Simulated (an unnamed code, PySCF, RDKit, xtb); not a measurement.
# CH5NO3: a search for the lowest isomer

Only the formula CH5NO3 is given. Aim: find the structure of lowest free energy at 298.15 K, then its properties.

The funnel: GFN2-xTB relaxations, single points with a density functional, relaxations at B3LYP-D3(BJ)/def2-SVP, harmonic vibrations, and a last energy at a higher level. All values are calculated.

4 further runs of the same task are left out: 4 set aside as unsound or not needed.

## 1. Candidates

A program enumerates the bonding patterns with one Lewis structure each (two rings at most, one unusual centre or charged pair), with their diastereomers. O–O, O–halogen and N–halogen bonds and N–N–N chains are not drawn. That gives 14 candidates.

```
label             SMILES     spin
 c067    O[NH2+][C-](O)O  singlet
 c339  [CH2-][N+](O)(O)O  singlet
 c348    C[N+]([O-])(O)O  singlet
 c356    O[CH-][NH+](O)O  singlet
 c413            ONC(O)O  singlet
 c468            CON(O)O  singlet
 c561      [O-][NH2+]OCO  singlet
 c655    [O-][N@H+](O)CO  singlet
 c691              OCONO  singlet
 c736          NC(O)(O)O  singlet
 c773            OCN(O)O  singlet
 c823    CO[N@H+]([O-])O  singlet
 c888    [O-][NH2+]C(O)O  singlet
 c990            NOC(O)O  singlet
```

Candidates are built by distance geometry, with a force field where one applies, in up to four conformers (letters a to d). 1 start with atoms placed at random is added, to find patterns that the rules miss.

Q: Predict the outcome of this search (final energies at CCSD(T)/def2-SVP + MP2/def2-TZVPP - MP2/def2-SVP).

| quantity | value |
| --- | --- |
| lowest structure found | NC(O)(O)O, singlet, C1 |
| next finalist | ONC(O)O, singlet, 46.8 kcal/mol higher in G |
| share at equilibrium, among the finalists | 100.0 % |
| harmonic wavenumbers, lowest and highest (B3LYP-D3(BJ)/def2-SVP) | 96 and 3833 cm⁻¹ |
| rotational constants, same geometry | 0.1817, 0.1785, 0.175 cm⁻¹ |
| dipole moment (PBE0/def2-TZVPD) | 1.08 D |
| HOMO energy (PBE0/def2-TZVPD) | -8.19 eV |
| LUMO energy (PBE0/def2-TZVPD) | -0.07 eV |
| HOMO–LUMO gap (PBE0/def2-TZVPD) | 8.11 eV |
| lowest excitation (TD-CAM-B3LYP/def2-SVPD) | 7.42 eV (f = 0.040) |
| strongest of the states computed, same level | 8.07 eV (f = 0.043) |
| lowest triplet excitation, same level, Tamm-Dancoff | 7.09 eV |
| vertical ionisation energy | 10.65 eV |
| vertical electron affinity | -0.88 eV (unbound: the value depends on the basis) |
| vertical triplet less singlet | +6.81 eV |

`NC(O)(O)O` comes out lowest. The margin of 46.8 kcal/mol over the next finalist is beyond the usual error of the last level; it says nothing of structures that weren't ranked. GFN2-xTB, HF/STO-3G, r2SCAN-D4/def2-SVP, B3LYP-D3(BJ)/def2-SVP, HF/def2-SVP and MP2/def2-SVP already put its bonding pattern lowest among the structures in one piece. A loose complex, N=C(O)O.O, lay -5.3 kcal/mol from the best structure in one piece at the screening level; it was neither relaxed nor ranked, and may be the true minimum. The search is not exhaustive (a finite list of starts, one conformer a finalist), so a lower isomer can't be ruled out. Patterns outside the rules of the enumeration were met only by chance.

One program was a development build of the unnamed code.
